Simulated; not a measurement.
**Nudged elastic band run: H7NSi**

The input (input.yaml):

```yaml
crystal:
  periodic: [false, false, false]
  atoms:
    - { symbol: Si, position_ang: [-0.220348, 0.611005, -0.009456] }
    - { symbol: "N", position_ang: [0.163514, 0.341645, 1.675485] }
    - { symbol: H, position_ang: [-0.490668, -0.202697, 2.240359] }
    - { symbol: H, position_ang: [1.123147, 0.089586, 1.917458] }
    - { symbol: H, position_ang: [0.790243, 1.582867, -0.54532] }
    - { symbol: H, position_ang: [-1.598018, 1.204399, -0.067936] }
    - { symbol: H, position_ang: [-0.215072, -0.585696, -0.933238] }
    - { symbol: H, position_ang: [1.176618, -3.111942, 2.04747] }
    - { symbol: H, position_ang: [0.919785, -2.431366, 1.85468] }
basis:
  gaussian: { orbitals: "6-31G*" }
hamiltonian:
  xc: pbe
neb:
  order_check: false
  images: 7
  f_tol: 0.05
  max_iterations: 60
  final_atoms:
    - { symbol: Si, position_ang: [0.37023969, 0.11076561, -0.37779897] }
    - { symbol: "N", position_ang: [-0.02019866, -0.7012304, 2.30887863] }
    - { symbol: H, position_ang: [-0.97500133, -1.03280635, 2.49008813] }
    - { symbol: H, position_ang: [0.15061473, 0.05577994, 2.98108591] }
    - { symbol: H, position_ang: [0.57023753, 0.55041107, -1.81273463] }
    - { symbol: H, position_ang: [0.46920857, 1.36000176, 0.44130449] }
    - { symbol: H, position_ang: [-0.99112278, -0.51068987, -0.33506689] }
    - { symbol: H, position_ang: [1.47008642, -0.86487842, -0.0954898] }
    - { symbol: H, position_ang: [0.60513683, -1.46955234, 2.57923512] }
  initial_path:
    images:
      - { positions_ang: [[-0.220348, 0.611005, -0.009456], [0.163514, 0.341645, 1.675485], [-0.490668, -0.202697, 2.240359], [1.123147, 0.089586, 1.917458], [0.790243, 1.582867, -0.54532], [-1.598018, 1.204399, -0.067936], [-0.215072, -0.585696, -0.933238], [1.176618, -3.111942, 2.04747], [0.919785, -2.431366, 1.85468]] }
      - { positions_ang: [[-0.18752771, 0.47526014, 0.00462996], [0.13946774, 0.22059316, 1.80685759], [-0.55338116, -0.28873811, 2.36879208], [1.08050391, 0.10690673, 2.11311513], [0.90358738, 1.24896037, -0.53952551], [-1.42687258, 1.21067918, -0.11832727], [-0.33658348, -0.72202182, -0.82884984], [1.12940665, -2.65385643, 1.63461702], [0.90060025, -2.09998223, 1.73819285]] }
      - { positions_ang: [[-0.15470743, 0.33951528, 0.01871592], [0.11542147, 0.09954133, 1.93823018], [-0.61609432, -0.37477923, 2.49722516], [1.03786082, 0.12422747, 2.30877225], [1.01693177, 0.91505375, -0.53373103], [-1.25572716, 1.21695937, -0.16871855], [-0.45809496, -0.85834764, -0.72446168], [1.0821953, -2.19577086, 1.22176404], [0.88141551, -1.76859845, 1.6217057]] }
      - { positions_ang: [[-0.12188714, 0.20377042, 0.03280188], [0.09137521, -0.02151051, 2.06960278], [-0.67880749, -0.46082034, 2.62565824], [0.99521773, 0.1415482, 2.50442938], [1.13027615, 0.58114712, -0.52793654], [-1.08458174, 1.22323955, -0.21910982], [-0.57960644, -0.99467346, -0.62007352], [1.03498395, -1.73768529, 0.80891105], [0.86223076, -1.43721468, 1.50521855]] }
      - { positions_ang: [[-0.08906685, 0.06802556, 0.04688784], [0.06732895, -0.14256235, 2.20097537], [-0.74152065, -0.54686146, 2.75409132], [0.95257464, 0.15886893, 2.70008651], [1.24362053, 0.24724049, -0.52214206], [-0.91343632, 1.22951974, -0.26950109], [-0.70111792, -1.13099928, -0.51568536], [0.9877726, -1.27959972, 0.39605807], [0.84304601, -1.10583091, 1.3887314]] }
      - { positions_ang: [[0.02575978, 0.07871057, -0.05928386], [0.04544704, -0.28222936, 2.22795118], [-0.79989082, -0.66834768, 2.68809052], [0.75208467, 0.13309668, 2.77033636], [1.07527478, 0.32303314, -0.8447902], [-0.56777509, 1.26214024, -0.0917997], [-0.77361913, -0.97592193, -0.47053074], [1.10835106, -1.1759194, 0.2731711], [0.78356872, -1.19676126, 1.68635733]] }
      - { positions_ang: [[0.14058642, 0.08939558, -0.16545556], [0.02356514, -0.42189637, 2.254927], [-0.85826099, -0.7898339, 2.62208973], [0.55159469, 0.10732444, 2.84058621], [0.90692903, 0.39882578, -1.16743834], [-0.22211387, 1.29476075, 0.0859017], [-0.84612035, -0.82084458, -0.42537613], [1.22892951, -1.07223907, 0.15028414], [0.72409142, -1.28769162, 1.98398326]] }
      - { positions_ang: [[0.25541305, 0.1000806, -0.27162727], [0.00168324, -0.56156339, 2.28190281], [-0.91663116, -0.91132013, 2.55608893], [0.35110471, 0.08155219, 2.91083606], [0.73858328, 0.47461842, -1.49008649], [0.12354735, 1.32738126, 0.2636031], [-0.91862156, -0.66576722, -0.38022151], [1.34950797, -0.96855875, 0.02739717], [0.66461413, -1.37862198, 2.28160919]] }
      - { positions_ang: [[0.37023969, 0.11076561, -0.37779897], [-0.02019866, -0.7012304, 2.30887863], [-0.97500133, -1.03280635, 2.49008813], [0.15061473, 0.05577994, 2.98108591], [0.57023753, 0.55041107, -1.81273463], [0.46920857, 1.36000176, 0.44130449], [-0.99112278, -0.51068987, -0.33506689], [1.47008642, -0.86487842, -0.0954898], [0.60513683, -1.46955234, 2.57923512]] }
```

Launched with:

```bash
$ dft run input.yaml --threads 1 --pin off --max-ram 2048MiB --backend cpu --events-out ev --progress --plain --runs-dir out
```

Output, in part (warnings, iteration lines, the closing report on the highest movable image, with atoms numbered from 0):

```
NEB end point (image 0): max|allowed force component| = 2.878e-2 eV/Å (the criterion of neb.relax_end_points is 1.000e-2)
NEB end point (image 8): max|allowed force component| = 2.208e-2 eV/Å (the criterion of neb.relax_end_points is 1.000e-2)
NEB iter   1: max|band force component| = 7.883e0 eV/Å  barrier→ = 3.5326 eV  barrier← = 3.5208 eV  Δτ_max = 0.2000 Å  (198 SCF iters)
NEB iter   2: max|band force component| = 2.544e0 eV/Å  barrier→ = 2.0982 eV  barrier← = 2.0864 eV  Δτ_max = 0.2000 Å  (171 SCF iters)
NEB iter   3: max|band force component| = 7.522e0 eV/Å  barrier→ = 1.6473 eV  barrier← = 1.6354 eV  Δτ_max = 0.1000 Å  (168 SCF iters)
NEB iter   4: max|band force component| = 9.532e-1 eV/Å  barrier→ = 1.5000 eV  barrier← = 1.4882 eV  Δτ_max = 0.1974 Å  (148 SCF iters)
NEB iter   5: max|band force component| = 6.867e-1 eV/Å  barrier→ = 1.2350 eV  barrier← = 1.2231 eV  Δτ_max = 0.1360 Å  (153 SCF iters)
NEB iter   6: max|band force component| = 7.299e-1 eV/Å  barrier→ = 1.2274 eV  barrier← = 1.2156 eV  Δτ_max = 0.0675 Å  (145 SCF iters)
NEB iter   7: max|band force component| = 6.127e-1 eV/Å  barrier→ = 1.2464 eV  barrier← = 1.2345 eV  CI = image 5  Δτ_max = 0.1355 Å  (147 SCF iters)
NEB iter   8: max|band force component| = 9.437e-1 eV/Å  barrier→ = 1.4022 eV  barrier← = 1.3904 eV  CI = image 5  Δτ_max = 0.2000 Å  (151 SCF iters)
NEB iter   9: max|band force component| = 1.204e0 eV/Å  barrier→ = 1.6154 eV  barrier← = 1.6036 eV  CI = image 5  Δτ_max = 0.1713 Å  (154 SCF iters)
NEB iter  10: max|band force component| = 1.145e0 eV/Å  barrier→ = 1.8728 eV  barrier← = 1.8610 eV  CI = image 5  Δτ_max = 0.0849 Å  (147 SCF iters)
NEB iter  11: max|band force component| = 5.194e-1 eV/Å  barrier→ = 1.8661 eV  barrier← = 1.8543 eV  CI = image 5  Δτ_max = 0.1667 Å  (143 SCF iters)
NEB iter  12: max|band force component| = 5.104e-1 eV/Å  barrier→ = 1.8308 eV  barrier← = 1.8189 eV  CI = image 5  Δτ_max = 0.1678 Å  (150 SCF iters)
NEB iter  13: max|band force component| = 7.968e-1 eV/Å  barrier→ = 1.8324 eV  barrier← = 1.8205 eV  CI = image 5  Δτ_max = 0.0865 Å  (147 SCF iters)
NEB iter  14: max|band force component| = 5.895e-1 eV/Å  barrier→ = 1.8089 eV  barrier← = 1.7970 eV  CI = image 5  Δτ_max = 0.0853 Å  (146 SCF iters)
NEB iter  15: max|band force component| = 3.931e-1 eV/Å  barrier→ = 1.8025 eV  barrier← = 1.7907 eV  CI = image 5  Δτ_max = 0.0859 Å  (140 SCF iters)
NEB iter  16: max|band force component| = 2.068e-1 eV/Å  barrier→ = 1.8005 eV  barrier← = 1.7887 eV  CI = image 5  Δτ_max = 0.0846 Å  (144 SCF iters)
NEB iter  17: max|band force component| = 1.866e-1 eV/Å  barrier→ = 1.8006 eV  barrier← = 1.7887 eV  CI = image 5  Δτ_max = 0.0844 Å  (144 SCF iters)
NEB iter  18: max|band force component| = 1.788e-1 eV/Å  barrier→ = 1.7990 eV  barrier← = 1.7871 eV  CI = image 5  Δτ_max = 0.0423 Å  (146 SCF iters)
NEB iter  19: max|band force component| = 4.558e-1 eV/Å  barrier→ = 1.7989 eV  barrier← = 1.7870 eV  CI = image 5  Δτ_max = 0.0212 Å  (143 SCF iters)
NEB iter  20: max|band force component| = 1.191e-1 eV/Å  barrier→ = 1.7988 eV  barrier← = 1.7869 eV  CI = image 5  Δτ_max = 0.0423 Å  (142 SCF iters)
NEB iter  21: max|band force component| = 9.681e-2 eV/Å  barrier→ = 1.7989 eV  barrier← = 1.7871 eV  CI = image 5  Δτ_max = 0.0424 Å  (143 SCF iters)
NEB iter  22: max|band force component| = 8.342e-2 eV/Å  barrier→ = 1.7988 eV  barrier← = 1.7869 eV  CI = image 5  Δτ_max = 0.0429 Å  (142 SCF iters)
NEB iter  23: max|band force component| = 9.744e-2 eV/Å  barrier→ = 1.7988 eV  barrier← = 1.7869 eV  CI = image 5  Δτ_max = 0.0870 Å  (139 SCF iters)
NEB iter  24: max|band force component| = 7.981e-2 eV/Å  barrier→ = 1.7988 eV  barrier← = 1.7869 eV  CI = image 5  Δτ_max = 0.0841 Å  (139 SCF iters)
NEB iter  25: max|band force component| = 1.162e-1 eV/Å  barrier→ = 1.7988 eV  barrier← = 1.7869 eV  CI = image 5  Δτ_max = 0.0422 Å  (136 SCF iters)
NEB iter  26: max|band force component| = 9.611e-2 eV/Å  barrier→ = 1.7988 eV  barrier← = 1.7869 eV  CI = image 5  Δτ_max = 0.0428 Å  (140 SCF iters)
NEB iter  27: max|band force component| = 9.083e-2 eV/Å  barrier→ = 1.7988 eV  barrier← = 1.7869 eV  CI = image 5  Δτ_max = 0.0427 Å  (136 SCF iters)
NEB iter  28: max|band force component| = 6.529e-2 eV/Å  barrier→ = 1.7988 eV  barrier← = 1.7869 eV  CI = image 5  Δτ_max = 0.0426 Å  (136 SCF iters)
NEB iter  29: max|band force component| = 4.206e-2 eV/Å  barrier→ = 1.7988 eV  barrier← = 1.7869 eV  CI = image 5  Δτ_max = 0.0000 Å  (296 SCF iters)
Total energy: -9472.32763285 eV, -348.1016199330 hartree
Atom 0 at     0.037236    -0.035121     0.113449 Å, force    -0.001846    -0.000736    -0.000070 eV/Å
Atom 1 at     0.172933    -0.304561     2.010712 Å, force     0.005376     0.001669     0.000288 eV/Å
Atom 2 at    -0.709257    -0.502984     2.503818 Å, force    -0.000469    -0.001704    -0.001963 eV/Å
Atom 3 at     0.692051     0.418928     2.527929 Å, force    -0.000896     0.000992     0.001053 eV/Å
Atom 4 at     1.251244     0.486630    -0.589823 Å, force    -0.000169    -0.000228     0.000650 eV/Å
Atom 5 at    -0.821460     1.224188     0.239886 Å, force     0.000051    -0.000015    -0.000257 eV/Å
Atom 6 at    -0.873650    -0.961160    -0.629890 Å, force     0.000366     0.000545     0.000216 eV/Å
Atom 7 at     1.085922    -1.586925     0.464503 Å, force     0.000106    -0.000322     0.000545 eV/Å
Atom 8 at     0.814182    -1.241194     1.538919 Å, force    -0.002518    -0.000201    -0.000463 eV/Å
Dipole moment:    -0.143293     0.192746     0.632839 e Å
```

It converged. The profile has 3 maxima (images 2, 5, 7) with wells between them (images 3, 6): this band takes more than one step, which may be the mechanism or a detour left from its start path. A structure lower than the first end lies on the path between it and the top, so the climb from that side starts below the end, which may itself be a saddle point or a shallow side well. Neighbouring images differ by up to 1.8 eV, so the band resolves the path poorly. A vibrational analysis at the climbing image gives one clearly imaginary mode, 1353i cm⁻¹: a first-order saddle point. The orbitals stay closed-shell, which can raise the energy where a bond breaks towards radicals; this wasn't checked here.

Final band (atoms are numbered from 1 in the order of the input):

| image | path coordinate (Å) | energy (kcal/mol) | Si1–N2 (Å) | H8–H9 (Å) | Si1–H8 (Å) |
| --- | --- | --- | --- | --- | --- |
| 0 | 0.00 | 0.0 | 1.75 | 0.75 | 4.48 |
| 1 | 1.64 | 0.2 | 1.75 | 0.75 | 4.26 |
| 2 | 3.27 | 0.4 | 1.75 | 0.75 | 4.07 |
| 3 | 4.91 | -0.4 | 1.75 | 0.75 | 4.57 |
| 4 | 6.55 | 0.5 | 1.75 | 0.76 | 3.37 |
| 5 | 8.18 | 41.5 | 1.92 | 1.16 | 1.91 |
| 6 | 10.74 | 0.4 | 2.91 | 2.84 | 1.50 |
| 7 | 13.31 | 3.3 | 3.87 | 2.96 | 1.50 |
| 8 | 15.87 | 0.3 | 2.83 | 2.88 | 1.50 |

Time of the run: 4.1 min on 1 thread of Arm Neoverse V2, on a shared host, peak memory 0.089 GiB.
